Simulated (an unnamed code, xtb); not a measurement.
Relative energy of two structures of BH3N+

Structure a is `[B][NH3+]`, a singlet and structure b is a singlet given by its coordinates. Both are isolated ions in the gas phase, relaxed with PBE-D3(BJ)/def2-SVP.

a (Å):

```xyz
5

B    -1.3079    0.8681   -0.0241
N    -0.7444   -0.1142    1.1078
H    -1.0534    0.1928    2.0595
H     0.3019   -0.1343    1.1009
H    -1.0853   -1.0926    0.9598
```

b (Å):

```yaml
atoms:
  - { symbol: B, position_ang: [0.3891, 0.1184, -0.0428] }
  - { symbol: N, position_ang: [0.1941, -1.0758, -0.2982] }
  - { symbol: H, position_ang: [1.0452, 1.1943, 0.3180] }
  - { symbol: H, position_ang: [0.1122, 1.3920, 0.0969] }
  - { symbol: H, position_ang: [0.0330, -2.0631, -0.5085] }
```

Close contacts (Å): B1–N2 1.24, B1–H3 1.31, B1–H4 1.31, N2–H5 1.02.

Q: Which of the two would you expect CCSD(T)/def2-TZVPP electronic energies to favour?

A: Structure a; the calculation gives E(b) − E(a) = +106.7 kJ/mol.

The same difference at several levels:

| level | geometry | E(b) − E(a) (kJ/mol) | departure from the last row (kJ/mol) | job, with rough time for the two |
| --- | --- | --- | --- | --- |
| GFN2-xTB | GFN2-xTB | −152.0 | −258.7 | optimisation |
| HF/STO-3G | GFN2-xTB | +220.8 | +114.1 | single point, 0.14 s |
| r2SCAN-D4/def2-SVP | GFN2-xTB | +28.9 | −77.7 | single point, 1.6 s |
| PBE-D3(BJ)/def2-SVP | PBE-D3(BJ)/def2-SVP | +28.5 | −78.1 | optimisation, 6 s |
| HF/def2-TZVPP | PBE-D3(BJ)/def2-SVP | +189.1 | +82.4 | part of the CCSD(T) run |
| MP2/def2-TZVPP | PBE-D3(BJ)/def2-SVP | +64.8 | −41.9 | part of the CCSD(T) run |
| CCSD(T)/def2-TZVPP | PBE-D3(BJ)/def2-SVP | +106.7 |  | single point, 6.4 s |

GFN2-xTB puts the two in the other order. The largest departure from CCSD(T)/def2-TZVPP is that of GFN2-xTB, 258.7 kJ/mol.

With harmonic frequencies from PBE-D3(BJ)/def2-SVP (ideal gas, rigid rotor, one conformer each, 298.15 K, 1 atm): the zero-point term adds −16.2 kJ/mol; ΔH is +92.2 and ΔG +90.6 kJ/mol.

The T1 diagnostic of structure b is large, so the coupled-cluster value is less sure. The correlated steps freeze 2 core orbitals. Programs: unnamed code, xtb 6.7.1; the last row on 1 thread of Arm Neoverse V1 on a shared host.
